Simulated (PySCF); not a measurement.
Worked example for cyanoketene: proton affinity at atom N1

Structure: `N#CC=C=O` (C3HNO). Atom numbers as in the mapped SMILES `[N:1]#[C:2][CH:3]=[C:4]=[O:5]`.

These are calculated values, ωB97X-D3(BJ)/def2-TZVP in PySCF (grid level 2) at geometries from PBE0-D3(BJ)/def2-SVP. ωB97X-D3(BJ) is ωB97X-V with D3(BJ) in place of VV10. Thermal corrections: PBE0-D3(BJ)/def2-SVP frequencies, unscaled, ideal gas at 298.15 K and 1 bar, quasi-RRHO entropy.

Step: `[NH+]#CC=C=O` → `N#CC=C=O` + H⁺.

| species | charge | multiplicity | E / Eh |
| --- | --- | --- | --- |
| `[NH+]#CC=C=O` | 1 | 1 | -245.317609 |
| `N#CC=C=O` | 0 | 1 | -245.002311 |

Thermal terms, products less reactant: Δ(H − E) = -24.05 kJ/mol, Δ(G − E) = -54.62 kJ/mol (the bare proton has no electronic energy, H = 5/2 RT). 1 Eh = 2625.50 kJ/mol.

Question: What are ΔE, ΔH and ΔG of this step?

Answer: ΔE = 0.315298 Eh = 827.81 kJ/mol; ΔH = 803.8 kJ/mol; ΔG = 773.2 kJ/mol, all in the gas phase at 298.15 K and 1 bar. The digits show the arithmetic; the method itself can be off by 10 kJ/mol or more.

Time and hardware: 3 timed runs behind this (inputs of 6 to 7 atoms) took 4.3 s to 4.2 min of wall time each, on one thread of Arm Neoverse V1. The hosts were shared with other jobs.
